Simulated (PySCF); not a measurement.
C3H3F3.
Numbering: `[F:1]/[CH:2]=[CH:3]\[CH:4]([F:5])[F:6]` (hydrogens: H7 on C2; H8 on C3; H9 on C4)

Method used: PBE0-D3(BJ)/def2-SVP geometry optimisation, gas phase (PySCF 2.14.0).

(1) List the bond lengths, angles and torsions at this level.

Results:

(1) 
| bond | length (bohr) |
| --- | --- |
| F1–C2 | 2.508 |
| C2=C3 | 2.511 |
| C3–C4 | 2.812 |
| C4–F5, C4–F6 | 2.560 |
| C2–H7 | 2.067 |
| C3–H8 | 2.064 |
| C4–H9 | 2.083 |

Bonds in one row agree within 0.02 bohr and their mean is given. A selection of angles:
| angle | degrees |
| --- | --- |
| F1–C2–C3 | 122.7 |
| F1–C2–H7 | 112.7 |
| C3–C2–H7 | 124.6 |
| C2–C3–C4 | 123.8 |
| C2–C3–H8 | 119.0 |
| C4–C3–H8 | 117.2 |
| C3–C4–F5 | 109.9 |
| C3–C4–H9 | 112.6 |
| F5–C4–F6 | 107.1 |
| F5–C4–H9 | 108.5 |
| F6–C4–H9 | 108.5 |

Dihedral angles: F1–C2–C3–C4 0° (synperiplanar); C2–C3–C4–F5 -121° (anticlinal).

Of the pairs four or more bonds apart, F1···H9 is among the closest relative to their van der Waals radii: 2.49 Å, 93 % of the sum of Bondi's values. The C–F distances run from 1.327 Å (F1–C2, drawn single) to 1.355 Å (C4–F5, drawn single), a spread of 0.028 Å. The C–C distances run from 1.329 Å (C2=C3, drawn double) to 1.488 Å (C3–C4, drawn single), a spread of 0.159 Å.

Point group: Cs (tolerance 0.08 Å). No frequency check. The numbers are those of one conformer.

Run time: the PBE0-D3(BJ)/def2-SVP geometry optimisation behind this (9 atoms in its input) took 56 s (wall time) on one thread of Arm Neoverse N1, with a peak memory of 0.4 GiB. The host was shared, so the time is rough.
